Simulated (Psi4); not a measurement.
**CH3O (hydroxymethyl radical): UMS2/6-31G(d) (Cholesky decomposition, Cartesian functions)**

What is the electrostatic solvation energy at fixed shape (IEF-PCM, cyclohexane) of CH3O (hydroxymethyl radical) at UMS2/6-31G* (Cholesky decomposition, Cartesian functions)? 

Program for the calculation: Psi4 1.11.

2 further runs of the same task are left out: 2 that didn't finish.

## 1. The system as given

CH3O: 5 atoms, total charge 0, spin state doublet. As SMILES, `[CH2]O`. The coordinates come from a PBE0-D4/def2-TZVP relaxation. This is one conformer, not always the lowest.

Bond lengths: C1–O2 1.357 Å, C1–H3 1.080 Å, C1–H4 1.084 Å, O2–H5 0.960 Å. Angles: C1–O2–H5 109.6°, O2–C1–H3 113.9°, O2–C1–H4 119.2°, H3–C1–H4 121.2°.

## 2. Energy and one-electron properties at UMS2/6-31G(d) (Cholesky decomposition, Cartesian functions)

Input file job.in:

```
memory 1600 mb

molecule {
  0 2
  C
  O 1 1.356634
  H 1 1.079937 2 113.90508
  H 1 1.083678 3 121.24353 2 -153.31753
  H 2 0.960306 1 109.57834 3 -175.79813
  symmetry c1
}

set {
  reference uks
  scf_type  cd
}

result, w = energy("ms2/6-31G*", return_wfn=True)
oeprop(w, "WIBERG_LOWDIN_INDICES", "MAYER_INDICES", "MBIS_CHARGES", "DIPOLE", title="MS2")
print_variables()
```

Run with:

```sh
$ psi4 -i job.in -o job.out -n 1
```

job.out:

```text
[...]
  Running in c1 symmetry.
[...]
  Nuclear repulsion =   35.444449488791371
[...]
  Multiplicity = 2
[...]
  Nalpha       = 9
  Nbeta        = 8
[...]
    Number of basis functions: 36
[...]
   @UKS iter   1:  -114.96214537593433   -2.74122e-01   1.45201e-02 DIIS/ADIIS
[...]
   @UKS iter   9:  -115.08579151833347   -1.11064e-09   2.57891e-07 DIIS
[...]
   @S^2 Observed:                7.539864038E-01
[...]
    Orbital Energies [Eh]
    ---------------------
    Alpha Occupied:
       1A    -18.946287     2A    -10.040972     3A     -1.013215
       4A     -0.629716     5A     -0.487248     6A     -0.406786
       7A     -0.348586     8A     -0.311803     9A     -0.132503
    Alpha Virtual:
      10A      0.063904    11A      0.124598    12A      0.182954
      13A      0.230576    14A      0.540805    15A      0.548457
      16A      0.630661    17A      0.676615    18A      0.789960
      19A      0.887146    20A      0.935539    21A      0.938733
      22A      0.996943    23A      1.171667    24A      1.368686
      25A      1.470545    26A      1.559244    27A      1.738484
[...]
  @UKS Final Energy:  -115.08579151833347
   => Energetics <=
    Nuclear Repulsion Energy =             35.4444494887913706
    One-Electron Energy =                -226.4525232595008788
    Two-Electron Energy =                  91.0746220573150111
    DFT Exchange-Correlation Energy =     -15.1523398049389737
    Empirical Dispersion Energy =           0.0000000000000000
    VV10 Nonlocal Energy =                  0.0000000000000000
    Total Energy =                       -115.0857915183334654
[...]
 Multipole Moments:
 ------------------------------------------------------------------------------------
     Multipole            Electronic (a.u.)      Nuclear  (a.u.)        Total (a.u.)
 ------------------------------------------------------------------------------------
 L = 1.  Multiply by 2.5417464519 to convert [e a0] to [Debye]
 Dipole X            :         -0.2129697            0.4080288            0.1950591
 Dipole Y            :          0.0793330           -0.6466157           -0.5672827
 Dipole Z            :          1.3247879           -1.3622012           -0.0374133
 Magnitude           :                                                    0.6010470
[...]
```

Wall time 6.3 s (1 thread of Intel Xeon Platinum 8488C (Sapphire Rapids), shared host); peak memory 0.49 GiB.

Atomic charges (e):

```tsv
atom	MBIS
C1	-0.204
O2	-0.473
H3	+0.139
H4	+0.109
H5	+0.429
```

## 3. The charge distribution at UMS2/6-31G(d) (Cholesky decomposition, Cartesian functions, IEF-PCM cyclohexane)

Input file job.dat:

```
memory 1600 MB

molecule {
  0 2
  C     -0.327200    -0.313600     0.020200
  O      0.269400     0.900700     0.120200
  H     -1.375200    -0.266500    -0.236200
  H      0.274300    -1.179600    -0.230000
  H      1.208500     0.785300     0.284400
  symmetry c1
}

set {
  reference uks
  scf_type  cd
  pcm       true
}

pcm = {
  Units = Angstrom
  Medium {
    SolverType = IEFPCM
    Solvent = Cyclohexane
  }
  Cavity {
    Type = GePol
    RadiiSet = UFF
    Scaling = False
    Area = 0.4
    Mode = Implicit
  }
}

result, w = energy('ms2/6-31G*', return_wfn=True)
oeprop(w, 'WIBERG_LOWDIN_INDICES', 'MAYER_INDICES', 'MBIS_CHARGES', 'DIPOLE', title='MS2')
```

Run with:

```sh
$ psi4 job.dat job.out -n 1
```

job.out:

```text
[...]
  Running in c1 symmetry.
[...]
  Nuclear repulsion =   35.444448525941397
[...]
  Multiplicity = 2
[...]
  Nalpha       = 9
  Nbeta        = 8
[...]
    Number of basis functions: 36
[...]
   @UKS iter   1:  -114.96727747700527   -2.79189e-01   1.44169e-02 DIIS/ADIIS
[...]
   @UKS iter   8:  -115.08846233981849   -2.35528e-08   8.25098e-07 DIIS
[...]
   @S^2 Observed:                7.539713711E-01
[...]
    Orbital Energies [Eh]
    ---------------------
    Alpha Occupied:
       1A    -18.946374     2A    -10.040828     3A     -1.013122
       4A     -0.629334     5A     -0.486325     6A     -0.406973
       7A     -0.349775     8A     -0.312426     9A     -0.133659
    Alpha Virtual:
      10A      0.071724    11A      0.127109    12A      0.184651
      13A      0.232595    14A      0.539036    15A      0.548156
      16A      0.631005    17A      0.675994    18A      0.791915
      19A      0.887664    20A      0.935066    21A      0.938228
      22A      0.997327    23A      1.169354    24A      1.368383
      25A      1.469763    26A      1.558368    27A      1.737395
[...]
  @UKS Final Energy:  -115.08846233981849
   => Energetics <=
    Nuclear Repulsion Energy =             35.4444485259413966
    One-Electron Energy =                -226.4768293986200831
    Two-Electron Energy =                  91.1001094553675870
    DFT Exchange-Correlation Energy =     -15.1534273323214261
    Empirical Dispersion Energy =           0.0000000000000000
    VV10 Nonlocal Energy =                  0.0000000000000000
    PCM Polarization Energy =              -0.0027635901859695
    Total Energy =                       -115.0884623398184914
[...]
 Multipole Moments:
 ------------------------------------------------------------------------------------
     Multipole            Electronic (a.u.)      Nuclear  (a.u.)        Total (a.u.)
 ------------------------------------------------------------------------------------
 L = 1.  Multiply by 2.5417464519 to convert [e a0] to [Debye]
 Dipole X            :          0.4996259            0.0575651            0.5571909
 Dipole Y            :          1.2074019           -1.5213435           -0.3139416
 Dipole Z            :          0.2827929           -0.3498463           -0.0670534
 Magnitude           :                                                    0.6430530
[...]
```

Wall time 6.3 s (1 thread of Intel Xeon Platinum 8488C (Sapphire Rapids), shared host); peak memory 0.5 GiB.

Atomic charges (e):

```tsv
atom	MBIS
C1	-0.211
O2	-0.488
H3	+0.140
H4	+0.116
H5	+0.443
```

## 4. Summary of results

Level: UMS2/6-31G* (Cholesky decomposition, Cartesian functions).

| quantity | value |
| --- | --- |
| gas phase: total energy | -115.08579 Eh |
| gas phase: dipole moment | 1.53 D |
| gas phase: HOMO energy (highest over α and β) | -3.61 eV |
| gas phase: LUMO energy (lowest over α and β) | -0.71 eV |
| gas phase: ⟨S²⟩ | 0.754 |
| IEF-PCM, cyclohexane: total energy | -115.08846 Eh |
| IEF-PCM, cyclohexane: dipole moment | 1.63 D |
| IEF-PCM, cyclohexane: HOMO energy (highest over α and β) | -3.64 eV |
| IEF-PCM, cyclohexane: LUMO energy (lowest over α and β) | -0.75 eV |
| IEF-PCM, cyclohexane: solvent term in the energy | -7.3 kJ/mol |
| IEF-PCM, cyclohexane: ⟨S²⟩ | 0.754 |
| energy change from gas to solvent at fixed shape | -0.073 eV |

What this shows: The solvent model (IEF-PCM, cyclohexane) lowers the energy by 0.07 eV (−7.0 kJ/mol) at the same shape. It holds the electrostatic part alone, without cavity or dispersion terms.
